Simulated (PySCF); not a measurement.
Which functional comes closest?

Molecule: N-Ethylacetamide (SMILES CCNC(C)=O).

Numbering as in the mapped SMILES `[CH3:1][CH2:2][NH:3][C:4]([CH3:5])=[O:6]` (H(Xn): hydrogen on atom n).

Geometry PBE0-D3(BJ)/def2-SVP throughout; GIAO in PySCF 2.14.0 with density-fitted response routines, gas phase, one conformer, non-relativistic; equivalent atoms averaged; basis pcSseg-1.

Reference values (measured; solution, not stated per compound (mostly CDCl3 or CCl4); Pretsch, Buehlmann, Badertscher, Structure Determination of Organic Compounds, 4th ed. (2009)): δ(C2) = 34.4 ppm, δ(C1) = 14.6 ppm, δ(H(C2)) = 3.26 ppm, δ(H(C1)) = 1.14 ppm. Computed shifts are taken against TMS, calculated as an isolated molecule at each level.

Problem. How do the functionals HF, LDA, PBE, BLYP, BP86, OPBE, PBE0 perform against the reference? Times are CPU seconds on shared hosts with different chips, so compare them loosely.

Solution. 
```tsv
functional	kind	C2	C1	H(C2)	H(C1)	mean abs. error C	mean abs. error H	core-s
HF	Hartree–Fock	30.8	18.9	3.13	1.06	3.9	0.10	5.6
LDA	LDA	34.6	16.5	3.32	0.92	1.1	0.14	16
PBE	GGA	35.4	17.9	3.30	0.95	2.1	0.11	20
BLYP	GGA	36.4	18.7	3.31	0.97	3.0	0.11	20
BP86	GGA	35.5	18.1	3.30	0.96	2.3	0.11	20
OPBE	GGA	34.6	17.6	3.30	0.95	1.6	0.11	21
PBE0	global hybrid	34.1	18.0	3.24	0.97	1.8	0.09	21
```

For $^{13}$C the closest is LDA (1.1 ppm) and the furthest HF (3.9 ppm).

For $^{1}$H the closest is PBE0 (0.09 ppm, with HF, BP86, BLYP, PBE, OPBE practically level) and the furthest LDA (0.14 ppm). One molecule is a small sample, and vibrational and solvent effects are absent from the calculation.
